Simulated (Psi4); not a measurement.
# CH3AlO (SMILES [CH3][Al]=[O]), step by step

We compute a structure relaxation (HF-3c/MINIX), then vibrational wavenumbers, then a single-point energy (MP2/cc-pVTZ) of CH3AlO. 

The calculation is run with Psi4 1.11.

**1. Starting point**

The species is CH3AlO (6 atoms), meant as a singlet with charge 0. As SMILES, `[CH3][Al]=[O]`. All atoms were displaced at random from a relaxed shape. The run starts from this shape.

Bond lengths: C1–Al2 1.994 Å, Al2–O3 1.675 Å, C1–H4 1.083 Å, C1–H5 1.127 Å, C1–H6 1.016 Å. Angles: C1–Al2–O3 176.4°, Al2–C1–H4 110.0°, Al2–C1–H5 111.7°, Al2–C1–H6 111.8°, H4–C1–H5 105.3°, H4–C1–H6 105.6°, H5–C1–H6 112.1°.

**2. A structure relaxation at HF-3c/MINIX (density fitting) (run 1)**

ch3alo.in reads:

```
memory 1600 mb

molecule system {
  0 1
  C     -0.459717     0.487686    -0.340882
  Al     0.733143    -0.849389     0.533983
  O      1.654888    -1.996005     1.334086
  H      0.002751     1.466822    -0.317496
  H     -1.432503     0.605267     0.216227
  H     -0.605674     0.277689    -1.324095
  units angstrom
  symmetry c1
}

set {
  geom_maxiter 60
}

opt('hf-3c')
print_variables()
```

The run is started by

```sh
$ psi4 -n 1 ch3alo.in ch3alo.out
```

ch3alo.out:

```text
Psi4 1.11 release

gradient() will perform analytic gradient computation.

   => Loading Basis Set <=

    Name: MINIX
    Role: ORBITAL
    Keyword: BASIS

   => HF3C: Empirical Dispersion <=

        s6 =       1.000000
        s8 =       0.877700
        a1 =       0.417100
        a2 =       2.914900

         ---------------------------------------------------------
                                   SCF
                              RHF Reference
                        1 Threads,   1525 MiB Core
         ---------------------------------------------------------

  ==> Geometry <==

    Molecular point group: c1
    Full point group: C1

    Geometry (in Angstrom), charge = 0, multiplicity = 1:

       Center              X                  Y                   Z               Mass
    ------------   -----------------  -----------------  -----------------  -----------------
         C           -1.126668878443     1.291537934077    -0.861902869310    12.000000000000
         AL           0.066191121557    -0.045537065923     0.012962130690    26.981538530000
         O            0.987936121557    -1.192153065923     0.813065130690    15.994914619570
         H           -0.664200878443     2.270673934077    -0.838516869310     1.007825032230
         H           -2.099454878443     1.409118934077    -0.304793869310     1.007825032230
         H           -1.272625878443     1.081540934077    -1.845115869310     1.007825032230

  Running in c1 symmetry.

  Rotational constants: A =      5.44350  B =      0.15227  C =      0.15190 [cm^-1]
  Rotational constants: A = 163191.90948  B =   4565.07674  C =   4553.96300 [MHz]
  Nuclear repulsion =   81.304842461025231

  Charge       = 0
  Multiplicity = 1
  Electrons    = 30
  Nalpha       = 15
  Nbeta        = 15

  ==> Algorithm <==

  SCF Algorithm Type is DF.
  DIIS enabled.
  MOM disabled.
  Fractional occupation disabled.
  Guess Type is SAD.
  Energy threshold   = 1.00e-08
  Density threshold  = 1.00e-08
  Integral threshold = 1.00e-12

  ==> Primary Basis <==

  Basis Set: MINIX
    Blend: MINIX
    Number of shells: 15
    Number of basis functions: 27
    Number of Cartesian functions: 28
    Spherical Harmonics?: true
    Max angular momentum: 2

   => Loading Basis Set <=

    Name: (MINIX AUX)
    Role: JKFIT
    Keyword: DF_BASIS_SCF

  ==> Integral Setup <==

  DFHelper Memory: AOs need 0.003 GiB; user supplied 1.118 GiB.
  SCF_SUBTYPE=INCORE selected. In-core MEM_DF algorithm will be used.
  Using in-core AOs.

  ==> MemDFJK: Density-Fitted J/K Matrices <==

    J tasked:                   Yes
    K tasked:                   Yes
    wK tasked:                   No
    Memory [MiB]:              1144
    Algorithm:                 Core
    Schwarz Cutoff:           1E-12
    Mask sparsity (%):       0.8230
    Fitting Condition:        1E-10

   => Auxiliary Basis Set <=

  Basis Set: (MINIX AUX)
    Blend: DEF2-UNIVERSAL-JKFIT
    Number of shells: 106
    Number of basis functions: 334
    Number of Cartesian functions: 397
    Spherical Harmonics?: true
    Max angular momentum: 4

  Minimum eigenvalue in the overlap matrix is 1.8862837327E-01.
  Reciprocal condition number of the overlap matrix is 7.6346034914E-02.
    Using symmetric orthogonalization.

  ==> Pre-Iterations <==

  SCF Guess: Superposition of Atomic Densities via on-the-fly atomic UHF (no occupation information).

   -------------------------
    Irrep   Nso     Nmo
   -------------------------
     A         27      27
   -------------------------
    Total      27      27
   -------------------------

  ==> Iterations <==

                           Total Energy        Delta E     RMS |[F,P]|

   @DF-RHF iter SAD:  -352.33547922242184   -3.52335e+02   0.00000e+00
   @DF-RHF iter   1:  -354.09639434463293   -1.76092e+00   1.73667e-02 DIIS/ADIIS
   @DF-RHF iter   2:  -353.72206189380046    3.74332e-01   3.75267e-02 DIIS/ADIIS
   @DF-RHF iter   3:  -354.31729852668735   -5.95237e-01   2.48056e-03 DIIS/ADIIS
   @DF-RHF iter   4:  -354.32053319742795   -3.23467e-03   2.93964e-04 DIIS/ADIIS
   @DF-RHF iter   5:  -354.32060766344171   -7.44660e-05   7.34571e-05 DIIS
   @DF-RHF iter   6:  -354.32061422830924   -6.56487e-06   3.92428e-05 DIIS
   @DF-RHF iter   7:  -354.32061780694232   -3.57863e-06   1.56988e-05 DIIS
   @DF-RHF iter   8:  -354.32061868633298   -8.79391e-07   1.69332e-06 DIIS
   @DF-RHF iter   9:  -354.32061869381073   -7.47775e-09   3.81347e-07 DIIS
   @DF-RHF iter  10:  -354.32061869407596   -2.65231e-10   1.31020e-07 DIIS
   @DF-RHF iter  11:  -354.32061869413610   -6.01403e-11   5.88581e-08 DIIS
   @DF-RHF iter  12:  -354.32061869414969   -1.35856e-11   1.56428e-08 DIIS
   @DF-RHF iter  13:  -354.32061869415060   -9.09495e-13   4.01571e-09 DIIS
  Energy and wave function converged.

  ==> Post-Iterations <==

    Orbital Energies [Eh]
    ---------------------

    Doubly Occupied:

       1A    -58.063320     2A    -20.203868     3A    -11.137113
       4A     -4.871087     5A     -3.156624     6A     -3.156597
       7A     -3.151434     8A     -1.118444     9A     -0.955497
      10A     -0.592504    11A     -0.565671    12A     -0.499658
      13A     -0.383796    14A     -0.347011    15A     -0.346701

    Virtual:

      16A      0.133071    17A      0.139314    18A      0.154695
      19A      0.521218    20A      0.581010    21A      0.602344
      22A      0.617216    23A      0.639925    24A      0.770807
      25A      0.811878    26A      0.880720    27A      1.230202

    Final Occupation by Irrep:
              A
    DOCC [    15 ]
    NA   [    15 ]
    NB   [    15 ]

  @DF-RHF Final Energy:  -354.32061869415060

[... 4 lines left out ...]
    Two-Electron Energy =                 218.5104896835828754
[... 17 lines left out ...]
 Dipole Z            :          1.9531819           -2.8096733           -0.8564914
[... 116 lines left out ...]
	  Convergence Criteria     1.00e-06 *    3.00e-04 *             o    1.20e-03 *             o~
[... 108 lines left out ...]
   @DF-RHF iter   2:  -354.34524905520112   -1.41608e-03   1.10356e-03 DIIS/ADIIS
[... 3 lines left out ...]
   @DF-RHF iter   6:  -354.34628408098519   -1.50654e-06   5.98140e-06 DIIS
[... 3 lines left out ...]
   @DF-RHF iter  10:  -354.34628415182874   -4.46221e-11   2.72145e-08 DIIS
[... 11 lines left out ...]
  @DF-RHF Final Energy:  -354.34628415183033
[... 6 lines left out ...]
    Total Energy =                       -354.3462841518303321
[... 103 lines left out ...]
	                                 ==> Convergence Check <==
[... 82 lines left out ...]
                           Total Energy        Delta E     RMS |[F,P]|
[... 4 lines left out ...]
   @DF-RHF iter   3:  -354.34651984151412   -1.27327e-06   1.26737e-05 DIIS
[... 3 lines left out ...]
   @DF-RHF iter   7:  -354.34652009282058   -1.41404e-09   2.18339e-07 DIIS
[... 3 lines left out ...]
  Energy and wave function converged.
[... 14 lines left out ...]
    One-Electron Energy =                -662.6129728200234013
[... 17 lines left out ...]
 Dipole Y            :         -3.1267755            4.3483635            1.2215880
[... 94 lines left out ...]
	   Step    Total Energy     Delta E     Max Force     RMS Force      Max Disp      RMS Disp
[... 78 lines left out ...]
   @DF-RHF iter   1:  -354.34655597570958    6.60789e-04   5.97974e-05 DIIS
[... 3 lines left out ...]
   @DF-RHF iter   5:  -354.34655976938200   -3.29657e-08   1.74445e-06 DIIS
[... 3 lines left out ...]
   @DF-RHF iter   9:  -354.34655977698685   -3.97904e-13   3.29647e-09 DIIS
[... 14 lines left out ...]
    Nuclear Repulsion Energy =             85.4913858636172677
[... 17 lines left out ...]
 Dipole X            :          2.7265466           -3.7169478           -0.9904011
[... 90 lines left out ...]
	Measures of convergence in internal coordinates in au.
[... 82 lines left out ...]
   @DF-RHF iter   0:  -354.34653673254212   -3.54347e+02   8.47799e-04
[... 3 lines left out ...]
   @DF-RHF iter   4:  -354.34657703830965   -6.30608e-08   2.78535e-06 DIIS
[... 3 lines left out ...]
   @DF-RHF iter   8:  -354.34657705240539   -2.44995e-11   1.84325e-08 DIIS
[... 11 lines left out ...]
  @DF-RHF Final Energy:  -354.34657705240664
[... 6 lines left out ...]
    Total Energy =                       -354.3465770524066443
[... 103 lines left out ...]
	                                 ==> Convergence Check <==
[... 82 lines left out ...]
                           Total Energy        Delta E     RMS |[F,P]|
[... 4 lines left out ...]
   @DF-RHF iter   3:  -354.34658631524849   -8.54958e-07   8.39532e-06 DIIS
[... 3 lines left out ...]
   @DF-RHF iter   7:  -354.34658638750756   -9.29958e-11   9.99121e-08 DIIS
[... 6 lines left out ...]
    Final Occupation by Irrep:
[... 11 lines left out ...]
    Two-Electron Energy =                 222.6512737009680336
[... 17 lines left out ...]
 Dipole Z            :          2.0434355           -2.8337877           -0.7903522
[... 95 lines left out ...]
	  Convergence Criteria     1.00e-06 *    3.00e-04 *             o    1.20e-03 *             o
[... 77 lines left out ...]
   @DF-RHF iter   2:  -354.34658731226978   -3.11232e-07   6.77386e-06 DIIS
[... 3 lines left out ...]
   @DF-RHF iter   6:  -354.34658737804978   -1.73088e-10   1.11758e-07 DIIS
[... 24 lines left out ...]
    Final Occupation by Irrep:
[... 11 lines left out ...]
    Two-Electron Energy =                 222.6568163406889767
[... 17 lines left out ...]
 Dipole Z            :          2.0484885           -2.8355521           -0.7870636
[... 15 lines left out ...]
    Geometry (in Angstrom), charge = 0, multiplicity = 1:

       Center              X                  Y                   Z               Mass
    ------------   -----------------  -----------------  -----------------  -----------------
         C           -1.066861758472     1.259567365785    -0.818569496509    12.000000000000
         AL           0.059795729130    -0.070270148334     0.045691547393    26.981538530000
         O            0.944568491985    -1.115604404209     0.725014875573    15.994914619570
         H           -0.604692686161     2.239854584140    -0.805461442273     1.007825032230
         H           -2.027043311846     1.345968692387    -0.323267675716     1.007825032230
         H           -1.257165273616     1.003451024069    -1.854472553854     1.007825032230

  Nuclear repulsion =   85.495273699147219

   => Auxiliary Basis Set <=

  Basis Set: (MINIX AUX)
    Blend: DEF2-UNIVERSAL-JKFIT
    Number of shells: 106
    Number of basis functions: 334
    Number of Cartesian functions: 397
    Spherical Harmonics?: true
    Max angular momentum: 4

  -Total Gradient:
     Atom            X                  Y                   Z
    ------   -----------------  -----------------  -----------------
       1        0.000009069718     0.000086058373     0.000045232875
       2        0.000048079261    -0.000113314722     0.000046488439
       3       -0.000057739186     0.000068321385    -0.000040020414
       4       -0.000045263083    -0.000001428719    -0.000021768656
       5        0.000045807539    -0.000020965748    -0.000009042449
       6        0.000000045750    -0.000018670567    -0.000020889796

	total time  =          0 seconds =       0.00 minutes

    			-----------------------------------------

    			 OPTKING 3.0: for geometry optimizations

    			        with contributions from

    			-----------------------------------------

	                            ===> Fragment 1 <==

	 Z (Atomic Numbers)          Masses                          Geom
	       6.000000            12.000000         -2.01607654  2.38023736 -1.54687216
	      13.000000            26.981539          0.11299755 -0.13279134  0.08634451
	       8.000000            15.994915          1.78497576 -2.10818679  1.37007955
	       1.000000             1.007825         -1.14270357  4.23271172 -1.52210153
	       1.000000             1.007825         -3.83055670  2.54351220 -0.61088737
	       1.000000             1.007825         -2.37569806  1.89624762 -3.50444523

	 - Coordinate -           - BOHR/RAD -       - ANG/DEG -
	 R(1,2)           =         3.676366           1.945449
	 R(1,4)           =         2.048183           1.083852
	 R(1,5)           =         2.048186           1.083853
[... 9 lines of this table left out ...]
	 B(5,1,6)         =         1.875526         107.459697

	        --- Internal Coordinate Step in ANG or DEG, aJ/ANG or AJ/DEG ---
	-------------------------------------------------------------------------------
	           Coordinate      Previous         Force          Change          New
	           ----------      --------        ------          ------        ------
	               R(1,2)       1.94545       -0.00023       -0.00006       1.94539
	               R(1,4)       1.08385        0.00017        0.00003       1.08389
	               R(1,5)       1.08385        0.00038        0.00005       1.08390
[... 9 lines of this table left out ...]
	             B(5,1,6)     107.45970        0.00000        0.00541     107.46511
	-------------------------------------------------------------------------------

	                                 ==> Convergence Check <==

	Measures of convergence in internal coordinates in au.

	Criteria marked as inactive (o), active & met (*), and active & unmet ( ).

	----------------------------------------------------------------------------------------------
	   Step    Total Energy     Delta E     Max Force     RMS Force      Max Disp      RMS Disp
	----------------------------------------------------------------------------------------------
	  Convergence Criteria     1.00e-06 *    3.00e-04 *             o    1.20e-03 *             o
	----------------------------------------------------------------------------------------------
	     7    -354.34658738   -9.91e-07 *    9.79e-05 *    4.46e-05 o    8.40e-04 *    2.96e-04 o  ~
	----------------------------------------------------------------------------------------------

Next Geometry in Ang
	Fragment 1 (Ang)

	    C  -1.0670955507   1.2593906326  -0.8185864498
	   Al   0.0596247498  -0.0702889062   0.0457056223
	    O   0.9448973742  -1.1153724145   0.7249734866
	    H  -0.6042259547   2.2393799890  -0.8051558177
	    H  -2.0273734245   1.3462960420  -0.3234518363
	    H  -1.2572260031   1.0035617710  -1.8545497505

    Final optimized geometry and variables:
    Molecular point group: c1
    Full point group: C1

    Geometry (in Angstrom), charge = 0, multiplicity = 1:

    C           -1.066861758472     1.259567365785    -0.818569496509
    AL           0.059795729130    -0.070270148334     0.045691547393
    O            0.944568491985    -1.115604404209     0.725014875573
    H           -0.604692686161     2.239854584140    -0.805461442273
    H           -2.027043311846     1.345968692387    -0.323267675716
    H           -1.257165273616     1.003451024069    -1.854472553854

  Variable Map:
  ----------------------------------------------------------------------------
  "CURRENT ENERGY"                    =>    -354.346587378083
  "CURRENT REFERENCE ENERGY"          =>    -354.346587378083
  "DD SOLVATION ENERGY"               =>       0.000000000000
  "DISPERSION CORRECTION ENERGY"      =>      -0.016656490444
  "HF KINETIC ENERGY"                 =>     354.229441955750
  "HF POTENTIAL ENERGY"               =>    -708.576029333834
  "HF TOTAL ENERGY"                   =>    -354.321972204340
  "HF VIRIAL RATIO"                   =>       2.000330704929
  "HF3C DISPERSION CORRECTION ENERGY" =>      -0.016656490444
  "NUCLEAR REPULSION ENERGY"          =>      85.495273699147
  "ONE-ELECTRON ENERGY"               =>    -662.474062244176
  "OPTIMIZATION ITERATIONS"           =>       7.000000000000
  "PCM POLARIZATION ENERGY"           =>       0.000000000000
  "PE ENERGY"                         =>       0.000000000000
  "SCF ITERATION ENERGY"              =>    -354.346587378083
  "SCF ITERATIONS"                    =>       8.000000000000
  "SCF TOTAL ENERGY"                  =>    -354.346587378083
  "TWO-ELECTRON ENERGY"               =>     222.656816340689

  Array Variable Map:
  ----------------------------------------------------------------------------
  "-D GRADIENT"                       =>       0.002052372004 ... -0.003232077215 6 by 3
  "CURRENT DIPOLE"                    =>      -1.025153046388 ... -0.787063557310 1 by 3
  "CURRENT GRADIENT"                  =>       0.000009069718 ... -0.000020889796 6 by 3
  "DISPERSION CORRECTION GRADIENT"    =>      -0.000211525243 ... -0.000735733057 6 by 3
  "HF TOTAL GRADIENT"                 =>       0.000009069718 ... -0.000020889796 6 by 3
  "HF3C DISPERSION CORRECTION GRADIENT" =>      -0.000211525243 ... -0.000735733057 6 by 3
  "SCF DIPOLE"                        =>      -1.025153046388 ... -0.787063557310 1 by 3
  "SCF TOTAL ENERGIES"                =>    -354.346767961600 ... -354.346587378083 1 by 9
  "SCF TOTAL GRADIENT"                =>       0.000009069718 ... -0.000020889796 6 by 3

    Psi4 run time: 0:00:03.95

[set-up sections that repeat, and orbital energies of the middle runs, are left out above]
```

The script printed:

```text
Optimizer: Optimization complete!
```

It took 4.8 s on 1 thread of Intel Xeon 6975P-C (Granite Rapids), shared host; peak memory 0.21 GiB.

Step by step:

| step | energy from the first frame kept (eV) | largest force (eV/Å) |
| --- | --- | --- |
| 0 | 0.0000 | 6.1421 |
| 1 | -0.6984 | 0.6298 |
| 2 | -0.7048 | 0.1587 |
| 3 | -0.7059 | 0.0715 |
| 4 | -0.7064 | 0.0252 |
| 5 | -0.7066 | 0.0230 |
| 6 | -0.7066 | 0.0068 |

After the run. Bond lengths: C1–Al2 1.945 Å, Al2–O3 1.529 Å, C1–H4 1.084 Å, C1–H5 1.084 Å, C1–H6 1.084 Å. Angles: C1–Al2–O3 180.0°, Al2–C1–H4 111.5°, Al2–C1–H5 111.4°, Al2–C1–H6 111.4°, H4–C1–H5 107.5°, H4–C1–H6 107.5°, H5–C1–H6 107.5°.

(Continued in part 2 of 2.)
